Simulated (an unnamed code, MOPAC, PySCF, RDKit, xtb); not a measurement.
Complex: H2O (SMILES O) (first 3 atoms) with CH4O (SMILES CO); geometry from B3LYP-D3(BJ)/def2-TZVP, rigid monomers moved along the line of their centres of mass till O1···H9 is 1.73 Å.
(charge 0, multiplicity 1):
```xyz
9

O      0.145    -0.008    -0.153
H     -0.323    -0.706    -0.624
H     -0.146     0.819    -0.552
C      0.652    -0.241     3.247
O     -0.514    -0.053     2.468
H      1.154    -1.191     3.023
H      0.348    -0.257     4.294
H      1.377     0.571     3.114
H     -0.261    -0.039     1.533
```

| level | interaction energy (kcal/mol) | minus MP2/CBS(aug-cc-pVDZ, aug-cc-pVTZ) + ΔCCSD(T)/aug-cc-pVDZ | cost |
|---|---|---|---|
| MMFF94 | -5.41 | -1.31 | - |
| PM6 | -2.81 | 1.30 | - |
| PM7 | -5.80 | -1.70 | - |
| GFN2-xTB | -4.21 | -0.10 | - |
| HF/3-21G (no counterpoise) | -11.03 | -6.93 | - |
| HF/6-31G* | -3.18 | 0.93 | - |
| HF/aug-cc-pVDZ | -1.84 | 2.27 | - |
| HF/aug-cc-pVTZ | -1.92 | 2.19 | - |
| r2SCAN/def2-TZVPPD | -4.59 | -0.48 | ×1 |
| r2SCAN-D3(BJ)/def2-TZVPPD | -4.82 | -0.71 | ×1 |
| B3LYP/3-21G (no counterpoise) | -14.84 | -10.73 | - |
| B3LYP/6-31G* (no counterpoise) | -6.94 | -2.83 | - |
| B3LYP-D4/def2-TZVPPD | -4.48 | -0.37 | ×2 |
| PBE0-D3(BJ)/def2-TZVPPD | -4.85 | -0.74 | ×1 |
| PBE0-D4/def2-TZVPPD | -4.85 | -0.74 | ×1 |
| M06-2X/6-31G* (no counterpoise) | -7.25 | -3.14 | - |
| wB97X-V/def2-TZVPPD | -4.28 | -0.17 | ×2 |
| MP2/aug-cc-pVDZ | -3.41 | 0.70 | - |
| CCSD(T)/aug-cc-pVDZ | -3.29 | 0.82 | ×6 |
| MP2/CBS(aug-cc-pVDZ, aug-cc-pVTZ) + ΔCCSD(T)/aug-cc-pVDZ | -4.11 | 0.00 | ×7 |

 The comparison column counts from a level with limits of its own.

The rows run from -14.84 (B3LYP/3-21G (no counterpoise)) to -1.84 kcal/mol (HF/aug-cc-pVDZ). In aug-cc-pVDZ the value moves HF -1.84, MP2 -3.41, CCSD(T) -3.29, a shift of -1.45 from HF to CCSD(T). The dispersion term adds -0.23 in r2SCAN-D3(BJ).

Interaction energies are E(AB) − E(A) − E(B) at the monomers' geometry in the complex; basis-set methods are counterpoise corrected. Rows marked so take none.

Cores are frozen in the correlated methods. CBS: X⁻³ extrapolation of the correlation energy, Hartree–Fock from the larger set. Rows in 3-21G, 6-31G* carry no dispersion term and start afresh at each structure (6-31G* with six Cartesian d functions). The state reached by PM6, PM7 isn't checked; PM7 holds dispersion and hydrogen-bond terms.

The values were computed with the unnamed code (Gaussian basis) for Hartree–Fock, density functionals and correlated methods; MOPAC for PM6, PM7 (differences of heats of formation); PySCF for 3-21G rows, 6-31G* rows, the dispersion terms; RDKit for the force fields; xtb for the GFN methods. Each number belongs to the level named beside it.

Costs are rough ratios of core time to PBE/def2-TZVPPD (about 9 s over the structures, on one shared machine); a dash marks a level with no comparable run of its own.

The unnamed code is a first-principles code.
